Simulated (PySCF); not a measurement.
PySCF input:

```python
from pyscf import gto, scf, dft

mol = gto.M(
    atom='''
    C     0.01969800   -0.00797679    0.73352803
    Cl   -0.01247615    1.72980929   -0.06722393
    Cl    1.49955960   -0.85425955   -0.13592839
    Cl   -1.49403568   -0.87273440   -0.05573993
    ''',
    basis='def2-tzvpd',
    charge=-1,
    spin=0,
    verbose=4,
)

mf = dft.RKS(mol, xc='tpssh').density_fit(auxbasis='def2-universal-jkfit')
mf.grids.level = 3
mf.conv_tol = 1e-9
mf.max_cycle = 100
mf.max_memory = 1500
mf.kernel()
if not mf.converged:
    mf = mf.newton()
    mf.kernel(mf.make_rdm1())
mf.analyze()
```

### Question
Which total energy does the run end on?

### Answer
-1418.81753 Eh (TPSSh/def2-TZVPD).

It need not be the lowest isomer of its formula. Whether it binds its extra electron was not tested at this geometry.
